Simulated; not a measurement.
Rock-salt VC

Method: PBE (PAW).

Numerical settings: plane-wave cutoff 500 eV, 12×16×1 k mesh (along the axes of the cell as run), Fermi–Dirac smearing 0.05 eV, scalar-relativistic PAW data made under PBE.

Cell: relaxed at this level.

```
Quantity                             Result
--------------------------------  ---------
surface energy of the (110) face  3.01 J/m²
work function of the (110) face     4.39 eV
```

The slab of 24 atoms is relaxed and unreconstructed.
